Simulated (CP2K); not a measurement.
# doublet SiHF− at 4 levels

Aim: a comparison of 4 runs (UB3LYP/6-31G*, AM1, PM3, GFN2-xTB) of doublet SiHF−. 

Program for the calculation: CP2K 2026.2.

2 further runs of the same task are left out: 2 that didn't finish.

**1. Starting point**

The species is SiHF− (3 atoms), meant as a doublet with charge -1. As SMILES of the parent species, `F[SiH]`. Geometry: relaxed at PBE0-D4/def2-TZVP. That shape belongs to the parent species and isn't relaxed for this state.

Bond lengths: F1–Si2 1.612 Å, Si2–H3 1.541 Å. Angles: F1–Si2–H3 96.3°.

**2. The energy at UB3LYP/6-31G(d) (spherical functions) (run 1)**

run.inp reads:

```
&FORCE_EVAL
 METHOD QUICKSTEP
 &DFT
  BASIS_SET_FILE_NAME ./6_31gs.basis
  POTENTIAL_FILE_NAME POTENTIAL
  CHARGE -1
  MULTIPLICITY 2
  UNRESTRICTED_KOHN_SHAM T
  &QS
   METHOD GAPW
   EPS_DEFAULT 1.0E-10
  &END QS
  # plane-wave cutoff in Ry
  &MGRID
   CUTOFF 280
   REL_CUTOFF 50
   NGRIDS 4
  &END MGRID
  # isolated system
  &POISSON
   PERIODIC NONE
   POISSON_SOLVER WAVELET
  &END POISSON
  &SCF
   SCF_GUESS ATOMIC
   EPS_SCF 1.0E-07
   MAX_SCF 60
   ADDED_MOS 3
   &DIAGONALIZATION
    ALGORITHM STANDARD
   &END DIAGONALIZATION
   &MIXING
    METHOD DIRECT_P_MIXING
    ALPHA 0.4
   &END MIXING
  &END SCF
  &XC
   &XC_FUNCTIONAL
    &HYB_GGA_XC_B3LYP
    &END HYB_GGA_XC_B3LYP
   &END XC_FUNCTIONAL
   &HF
    FRACTION 0.2
    &SCREENING
     EPS_SCHWARZ 1.0E-10
     SCREEN_ON_INITIAL_P F
    &END SCREENING
    &INTERACTION_POTENTIAL
     POTENTIAL_TYPE COULOMB
    &END INTERACTION_POTENTIAL
    &MEMORY
     MAX_MEMORY 1050
    &END MEMORY
   &END HF
  &END XC
  # extra output
  &PRINT
   &MOMENTS
    PERIODIC F
    REFERENCE COM
    MAX_MOMENT 1
   &END MOMENTS
   &MO ON
    ENERGIES T
    OCCUPATION_NUMBERS T
    NDIGITS 6
    &EACH
     QS_SCF 0
    &END EACH
    ADD_LAST NUMERIC
   &END MO
   &LOWDIN ON
   &END LOWDIN
   &HIRSHFELD OFF
   &END HIRSHFELD
  &END PRINT
 &END DFT
 # atoms, cell and kinds
 &SUBSYS
  # box in angstrom
  &CELL
   ABC [angstrom] 12 12 12
   PERIODIC NONE
  &END CELL
  &COORD
   UNIT bohr
   F     -2.0601794     0.0461093    -1.1381820
   Si     0.3530008     1.1893936     0.3284344
   H      1.6863916    -1.3579572     0.7848033
  &END COORD
  &TOPOLOGY
   &CENTER_COORDINATES
   &END CENTER_COORDINATES
  &END TOPOLOGY
  &KIND F
   BASIS_SET 6-31Gs
   POTENTIAL ALL
   LEBEDEV_GRID 194
   RADIAL_GRID 100
  &END KIND
  &KIND Si
   BASIS_SET 6-31Gs
   POTENTIAL ALL
   LEBEDEV_GRID 194
   RADIAL_GRID 100
  &END KIND
  &KIND H
   BASIS_SET 6-31Gs
   POTENTIAL ALL
   LEBEDEV_GRID 194
   RADIAL_GRID 100
  &END KIND
 &END SUBSYS
&END FORCE_EVAL

&GLOBAL
 PROJECT_NAME run
 RUN_TYPE ENERGY
 PRINT_LEVEL MEDIUM
&END GLOBAL
```

Launch:

```bash
$ OMP_NUM_THREADS=1 cp2k.psmp -i run.inp -o run.out
```

What it wrote:

```text
CP2K| version string:                                       CP2K version 2026.2
[...]
 GLOBAL| Method name                                                        CP2K
[...]
 GLOBAL| Run type                                                         ENERGY
[...]
 DFT| Spin unrestricted (spin-polarized) Kohn-Sham calculation               UKS
 DFT| Multiplicity                                                             2
[...]
 DFT| Charge                                                                  -1
[...]
 FUNCTIONAL| HYB_GGA_XC_B3LYP:
[...]
 QS| Method:                                                                GAPW
[...]
 QS| Density cutoff [a.u.]:                                                140.0
[...]
 QS| Relative density cutoff [a.u.]:                                        25.0
[...]
                             - Atoms:                                          3
[...]
                             - Spherical basis functions:                     34
[...]
 Number of electrons:                                                         13
[...]
     1 P_Mix/Diag. 0.40E+00    7.4     0.51004816      -398.8204295940 -3.99E+02
[...]
    17 DIIS/Diag.  0.15E-06    7.4     0.00000010      -389.9277461151 -6.25E-13
  *** SCF run converged in    17 steps ***
[...]
  Overlap energy of the core charge distribution:               0.00000003137553
  Self energy of the core charge distribution:               -231.63427088839515
  Core Hamiltonian energy:                                   -165.73404500508661
  Hartree energy:                                              54.46690828543601
  Exchange-correlation energy:                                 -8.01345765925201
  Hartree-Fock Exchange energy:                                -6.20443296502394
[...]
  Ideal and single determinant S**2 :                    0.750000       0.753160
[...]
                     Mulliken Population Analysis
 #  Atom  Element  Kind  Atomic population (alpha,beta) Net charge  Spin moment
       1     F        1         4.768670     4.712130    -0.480801     0.056540
       2     Si       2         7.629849     6.661754    -0.291604     0.968095
       3     H        3         0.601481     0.626115    -0.227596    -0.024635
 # Total charge and spin       13.000000    12.000000    -1.000000     1.000000
[...]
  Dipole moment [Debye]
    X= -0.1671775E+01 Y= -0.1033107E+01 Z= -0.1043000E+01  Total=      2.2248576
 ENERGY| Total FORCE_EVAL ( QS ) energy [hartree]           -389.927746115091338
[...]
```

Run time: 2 min. Hardware: 1 thread of Intel Xeon at 2.70GHz, shared host; peak memory 1.1 GiB.

**3. A single-point energy at AM1 (run 2)**

qs.inp reads:

```
&GLOBAL
  PROJECT qs
  RUN_TYPE ENERGY
  PRINT_LEVEL MEDIUM
&END
&FORCE_EVAL
  METHOD QUICKSTEP
  &DFT
    CHARGE -1
    MULTIPLICITY 2
    LSD T
    &QS
      METHOD AM1
      EPS_DEFAULT 1.0E-10
      &SE
        &COULOMB
          CUTOFF [angstrom] 50
          RC_RANGE [angstrom] 0
        &END
        &EXCHANGE
          CUTOFF [angstrom] 50
          RC_RANGE [angstrom] 0
        &END
      &END
    &END
    &POISSON
      PERIODIC NONE
      POISSON_SOLVER ANALYTIC
    &END
    &SCF
      SCF_GUESS ATOMIC
      EPS_SCF 1.0E-07
      MAX_SCF 80
      ADDED_MOS 2
      &DIAGONALIZATION
        ALGORITHM STANDARD
      &END
      &MIXING
        METHOD DIRECT_P_MIXING
        ALPHA 0.4
      &END
    &END
    &PRINT
      &MOMENTS
        PERIODIC F
        REFERENCE COM
        MAX_MOMENT 1
      &END
      &MO ON
        ENERGIES T
        OCCUPATION_NUMBERS T
        NDIGITS 6
        &EACH
          QS_SCF 0
        &END
        ADD_LAST NUMERIC
      &END
      &HIRSHFELD OFF
      &END
    &END
  &END
  &SUBSYS
    &CELL
      ABC 12 11.3 11
      PERIODIC NONE
    &END
    &COORD
      F     -1.090200     0.024400    -0.602300
      Si     0.186800     0.629400     0.173800
      H      0.892400    -0.718600     0.415300
    &END
    &TOPOLOGY
      &CENTER_COORDINATES
      &END
    &END
  &END
&END
```

Launch:

```bash
$ OMP_NUM_THREADS=1 cp2k.psmp qs.inp > qs.out
```

What it wrote:

```text
CP2K| version string:                                       CP2K version 2026.2
[...]
 GLOBAL| Method name                                                        CP2K
[...]
 GLOBAL| Run type                                                         ENERGY
[...]
                             - Atoms:                                          3
[...]
                             - Spherical basis functions:                      9
[...]
 Number of electrons:                                                          7
[...]
     1 P_Mix/Diag. 0.40E+00    0.0     0.41723378       -20.1771293841 -2.02E+01
[...]
    32 DIIS/Diag.  0.85E-07    0.0     0.00000009       -21.4372409786 -7.82E-14
  *** SCF run converged in    32 steps ***
  Core-core repulsion energy [eV]:                            279.17725338017607
  Core Hamiltonian energy [eV]:                             -1006.37034552400257
  Two-electron integral energy [eV]:                          287.71219809918875
  Electronic energy [eV]:                                    -862.51424647440820
  Total energy [eV]:                                         -583.33699309423207
  Atomic reference energy [eV]:                               580.46749113036299
  Heat of formation [kcal/mol]:                               -66.17229253435043
[...]
 SE_DIPOLE| Moment [Debye]          1.84184597       1.42699513       1.18112028
 SE_DIPOLE| Derivative [a.u.]       0.00000000       0.00000000       0.00000000
 ENERGY| Total FORCE_EVAL ( QS ) energy [hartree]            -21.437240978601800
[...]
```

Wall time 1.2 s (1 thread of Intel Xeon at 2.70GHz, shared host); peak memory 0.19 GiB.

Run 3 isn't shown in full; the table further down has it.

**4. A single-point energy at GFN2-xTB (run 4)**

run.inp reads:

```
&GLOBAL
    PROJECT_NAME run
    RUN_TYPE ENERGY
    PRINT_LEVEL MEDIUM
&END GLOBAL

&FORCE_EVAL
    METHOD Quickstep
    &DFT
        CHARGE -1
        MULTIPLICITY 2
        LSD T
        &QS
            METHOD XTB
            EPS_DEFAULT 1.0E-10
            &XTB
                GFN_TYPE TBLITE
                &TBLITE
                    METHOD GFN2
                &END TBLITE
                CHECK_ATOMIC_CHARGES F
            &END XTB
        &END QS
        &POISSON
            PERIODIC NONE
            POISSON_SOLVER ANALYTIC
        &END POISSON
        &SCF
            SCF_GUESS ATOMIC
            EPS_SCF 1.0E-06
            MAX_SCF 150
            ADDED_MOS 4
            &DIAGONALIZATION
                ALGORITHM STANDARD
            &END DIAGONALIZATION
            &MIXING
                METHOD DIRECT_P_MIXING
                ALPHA 0.4
            &END MIXING
            &SMEAR ON
                METHOD FERMI_DIRAC
                ELECTRONIC_TEMPERATURE [K] 300
                FIXED_MAGNETIC_MOMENT 1.0
            &END SMEAR
        &END SCF
        &PRINT
            &MOMENTS
                PERIODIC F
                REFERENCE COM
                MAX_MOMENT 1
            &END MOMENTS
            &MO ON
                ENERGIES T
                OCCUPATION_NUMBERS T
                NDIGITS 6
                &EACH
                    QS_SCF 0
                &END EACH
                ADD_LAST NUMERIC
            &END MO
            &HIRSHFELD OFF
            &END HIRSHFELD
        &END PRINT
    &END DFT
    &SUBSYS
        &CELL
            ABC [angstrom] 14 13.3 13
            PERIODIC NONE
        &END CELL
        &COORD
            F     -1.090200     0.024400    -0.602300
            Si     0.186800     0.629400     0.173800
            H      0.892400    -0.718600     0.415300
        &END COORD
        &TOPOLOGY
            &CENTER_COORDINATES
            &END CENTER_COORDINATES
        &END TOPOLOGY
    &END SUBSYS
&END FORCE_EVAL
```

Launch:

```bash
$ OMP_NUM_THREADS=1 cp2k.psmp run.inp > run.out
```

What it wrote:

```text
CP2K| version string:                                       CP2K version 2026.2
[...]
 GLOBAL| Method name                                                        CP2K
[...]
 GLOBAL| Run type                                                         ENERGY
[...]
                             - Atoms:                                          3
[...]
                             - Spherical basis functions:                     14
[...]
 Number of electrons:                                                          7
[...]
  *** SCF run converged in    11 steps ***
[...]
  Fermi energy:                                                 0.06227584600011
[...]
 TB_DIPOLE| Moment [Debye]         -0.92199733       2.61869745      -0.22010215
 TB_DIPOLE| Derivative [a.u.]       0.00000000       0.00000000       0.00000000
[...]
 ENERGY| Total FORCE_EVAL ( QS ) energy [hartree]             -7.067503626565265
[...]
```

Wall time 1.2 s (1 thread of Intel Xeon at 2.70GHz, shared host); peak memory 0.19 GiB.

**5. All runs side by side**

| run | level | scheme | iteration cap | energy (Eh) | HOMO energy (eV) | LUMO energy (eV) | wall time |
| --- | --- | --- | --- | --- | --- | --- | --- |
| 1 | UB3LYP/6-31G* (spherical functions) | GAPW | 60 | -389.927746 | 2.40 | 4.91 | 2 min |
| 2 | AM1 | – | 80 | -21.437241 | -0.79 | 6.08 | 1.2 s |
| 3 | PM3 | – | 40 | -19.465875 | – | – | 1.8 s |
| 4 | GFN2-xTB | – | 150 | -7.067504 | 0.94 | 1.74 | 1.2 s |

**6. Outcome**

| quantity | value |
| --- | --- |
| run 4: total energy | -7.06750 Eh |
| run 4: HOMO energy (highest over α and β) | 0.94 eV |
| run 4: LUMO energy (lowest over α and β) | 1.74 eV |
| run 4: dispersion energy | -4.73 kJ/mol |

**Reading.** In run 1 the HOMO lies above zero, so the outermost electron may be held by the basis alone. Force-field and semi-empirical energies have zeros of their own, so their totals don't compare. All runs together took 2 min, the longest 2 min.
